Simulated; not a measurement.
For undistorted 1T (CdI2-type) TaS₂ (the three-atom cell, without the charge-density wave that the real crystal forms at low temperature), PBEsol (PAW) gives:

* **lattice parameter a**: 3.320 Å
* **c axis length**: 5.939 Å

Q: What does PBE0 (PAW) give for the same quantities?

A: 
- lattice constant a: 3.355 Å (grows by 1.1 %)
- lattice parameter c: 6.537 Å (rises by 10 %)

Changes are worked out from the printed values.

Unless a cell is named, each level is at its own relaxed cell (PBEsol 18.89, PBE0 21.24 Å³/atom).

Levels without +SOC leave out spin–orbit coupling, which shifts energies and cells of such heavy elements.

Caveats: the cell comes from a level without a dispersion term, which matters for the spacing of layers, chains or molecules (PBEsol, PBE0). The program's density-functional and Hartree–Fock values are scalar-relativistic unless marked +SOC, with PAW data made under PBE.
